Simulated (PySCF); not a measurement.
# doublet [MgF2]+ at 5 levels

Aim: a comparison of 5 runs (UHF/STO-3G, UHF/3-21G, UB3LYP/6-31G*, UB2PLYP/cc-pVTZ, USCS-MP2/cc-pVTZ) of doublet [MgF2]+. 

The results are computed with PySCF 2.14.0.

4 further runs of the same task are left out: 4 set aside as unsound or not needed. Runs told in other sessions of the task aren't counted.

**1. The structure to begin with**

[MgF2]+: 3 atoms, total charge +1, spin state doublet. As SMILES of the parent species, `[F][Mg][F]`. The coordinates come from a PBE0-D4/def2-TZVP relaxation. That shape belongs to the parent species and isn't relaxed for this state.

Bond lengths: F1–Mg2 1.746 Å, Mg2–F3 1.746 Å. Angles: F1–Mg2–F3 180.0°.

**2. A single-point energy at UHF/STO-3G (run 1)**

Contents of input.py:

```python
from pyscf import gto, scf

molecule = gto.Mole()
molecule.atom = [
    ('F', (-1.414800, 0.734800, -0.700800)),
    ('Mg', (-0.003600, -0.021600, -0.004400)),
    ('F', (1.407500, -0.778000, 0.691900)),
]
molecule.spin = 1
molecule.basis = 'sto-3g'
molecule.charge = 1
molecule.max_memory = 1860
molecule.verbose = 4
molecule.build()

mf = scf.UHF(molecule)
mf.conv_tol = 1e-10
mf.kernel()
if not mf.converged:
    mf = mf.newton().run(mf.mo_coeff, mf.mo_occ)

e_final = mf.e_tot
print('E(%s) = %.9f' % ('HF', e_final))
```

Launch:

```console
$ OMP_NUM_THREADS=1 python input.py
```

What it wrote:

```text
PySCF version 2.14.0

[INPUT] num. atoms = 3
[INPUT] num. electrons = 29
[INPUT] charge = 1
[INPUT] spin (= nelec alpha-beta = 2S) = 1
[INPUT] symmetry False subgroup None
[INPUT] Mole.unit = angstrom
[INPUT] Symbol           X                Y                Z      unit          X                Y                Z       unit  Magmom
[INPUT]  1 F     -1.414800000000   0.734800000000  -0.700800000000 AA   -2.673584521035   1.388570756330  -1.324320068095 Bohr   0.0
[INPUT]  2 Mg    -0.003600000000  -0.021600000000  -0.004400000000 AA   -0.006803014048  -0.040818084291  -0.008314794948 Bohr   0.0
[INPUT]  3 F      1.407500000000  -0.778000000000   0.691900000000 AA    2.659789520325  -1.470206924912   1.307501505587 Bohr   0.0

[... 26 lines left out ...]
WARN: beta  nocc = 14  HOMO -0.680351951813416 >= LUMO -0.680351951812787
[... 50 lines left out ...]
converged SCF energy = -392.990848110985  <S^2> = 0.80061029  2S+1 = 2.0499857
E(HF) = -392.990848111
```

Run time: 0.66 s. Hardware: 1 thread of Arm Neoverse V1, shared host; peak memory 0.097 GiB.

**3. A single-point energy at UHF/3-21G (run 2)**

Contents of input.py:

```python
from pyscf import gto, scf

mol = gto.Mole()
mol.atom = 'F -1.414800 0.734800 -0.700800; Mg -0.003600 -0.021600 -0.004400; F 1.407500 -0.778000 0.691900'
mol.spin = 1
mol.max_memory = 1860
mol.charge = 1
mol.basis = '3-21g'
mol.verbose = 3
mol.build()

calc0 = scf.UHF(mol)
calc0.conv_tol = 1e-10
calc0.kernel()
if not calc0.converged:
    calc0 = calc0.newton().run(calc0.mo_coeff, calc0.mo_occ)

etot = calc0.e_tot
print('E(%s) = %.9f' % ('HF', etot))
```

Launch:

```console
$ OMP_NUM_THREADS=1 python input.py
```

What it wrote:

```text
converged SCF energy = -395.950951305534  <S^2> = 0.84903005  2S+1 = 2.0966927
E(HF) = -395.950951306
```

It took 0.68 s on 1 thread of Arm Neoverse V1, shared host; peak memory 0.098 GiB.

**4. The energy at UB3LYP/6-31G(d) (spherical functions) (run 3)**

Contents of input.py:

```python
from pyscf import gto, dft

mol = gto.M(
    atom='''
F     -1.414800     0.734800    -0.700800
Mg    -0.003600    -0.021600    -0.004400
F      1.407500    -0.778000     0.691900
''',
    charge=1,
    max_memory=1860,
    spin=1,
    verbose=4,
    basis='6-31g*',
)

mf = dft.UKS(mol)
mf.xc = 'b3lyp'
mf.conv_tol = 1e-10
mf.grids.level = 5
mf.kernel()
if not mf.converged:
    mf = mf.newton().run(mf.mo_coeff, mf.mo_occ)

e_final = mf.e_tot
print('E = %.10f Eh' % e_final)
```

Launch:

```console
$ OMP_NUM_THREADS=1 python input.py
```

What it wrote:

```text
PySCF version 2.14.0

[INPUT] num. atoms = 3
[INPUT] num. electrons = 29
[INPUT] charge = 1
[INPUT] spin (= nelec alpha-beta = 2S) = 1
[INPUT] symmetry False subgroup None
[INPUT] Mole.unit = angstrom
[INPUT] Symbol           X                Y                Z      unit          X                Y                Z       unit  Magmom
[INPUT]  1 F     -1.414800000000   0.734800000000  -0.700800000000 AA   -2.673584521035   1.388570756330  -1.324320068095 Bohr   0.0
[INPUT]  2 Mg    -0.003600000000  -0.021600000000  -0.004400000000 AA   -0.006803014048  -0.040818084291  -0.008314794948 Bohr   0.0
[INPUT]  3 F      1.407500000000  -0.778000000000   0.691900000000 AA    2.659789520325  -1.470206924912   1.307501505587 Bohr   0.0

[... 40 lines left out ...]
WARN: beta  nocc = 14  HOMO -0.524904496748561 >= LUMO -0.524903639168832
[... 54 lines left out ...]
converged SCF energy = -399.427797330395  <S^2> = 0.75710577  2S+1 = 2.0070932
E = -399.4277973304 Eh
```

Run time: 8.7 s. Hardware: 1 thread of Arm Neoverse V1, shared host; peak memory 0.27 GiB.

Run 4 isn't shown in full; the table further down has it.

**5. The energy at USCS-MP2/cc-pVTZ (run 5)**

Contents of calc.py:

```python
from pyscf import gto, scf, mp

mol = gto.M(
    atom='''
F     -2.673585     1.388571    -1.324320
Mg    -0.006803    -0.040818    -0.008315
F      2.659790    -1.470207     1.307502
''',
    spin=1,
    unit='bohr',
    charge=1,
    verbose=3,
    max_memory=1860,
    basis='cc-pvtz',
)

calc0 = scf.UHF(mol)
calc0.conv_tol = 1e-10
calc0.kernel()
if not calc0.converged:
    calc0 = calc0.newton().run(calc0.mo_coeff, calc0.mo_occ)

pt = mp.MP2(calc0, frozen=3).run()
energy = calc0.e_tot + 1.2 * pt.e_corr_os + pt.e_corr_ss / 3
print('E(%s) = %.9f' % ('SCS-MP2', energy))
```

Launch:

```console
$ OMP_NUM_THREADS=1 python calc.py
```

What it wrote:

```text
converged SCF energy = -398.211125295381  <S^2> = 0.82698912  2S+1 = 2.0755617
E(UMP2) = -398.75809640858  E_corr = -0.546971113198721
E(SCS-UMP2) = -398.739115934076  E_corr = -0.527990638695154
E(SCS-MP2) = -398.739115934
```

It took 3.9 s on 1 thread of Arm Neoverse V1, shared host; peak memory 0.24 GiB.

**6. All runs side by side**

| run | level | integration grid | frozen core orbitals | energy (Eh) | HOMO energy (eV) | LUMO energy (eV) | ⟨S²⟩ | wall time |
| --- | --- | --- | --- | --- | --- | --- | --- | --- |
| 1 | UHF/STO-3G | – | – | -392.990848 | -10.67 | -5.29 | 0.801 | 0.66 s |
| 2 | UHF/3-21G | – | – | -395.950951 | -15.56 | -10.15 | 0.849 | 0.68 s |
| 3 | UB3LYP/6-31G* (spherical functions) | 5 | – | -399.427797 | -16.59 | -15.69 | 0.757 | 8.7 s |
| 4 | UB2PLYP/cc-pVTZ | 5 | 3 | -399.291577 | -16.59 | -14.26 | 0.774 | 23 s |
| 5 | USCS-MP2/cc-pVTZ | – | 3 | -398.739116 | -16.08 | -11.59 | 0.827 | 3.9 s |

**7. Summary of results**

```
                                                         quantity          value
                                              run 5: total energy  -398.73912 Eh
run 5: HOMO energy (Hartree–Fock orbitals) (highest over α and β)      -16.08 eV
 run 5: LUMO energy (Hartree–Fock orbitals) (lowest over α and β)      -11.59 eV
               run 5: correlation energy (3 core orbitals frozen)     -528.0 mEh
                         run 5: ⟨S²⟩ of the reference determinant          0.827
```

Totals of different functionals can't be ranked against each other. In run 1 the basis is minimal, so the values are rough. All runs together took 37 s, the longest 23 s.
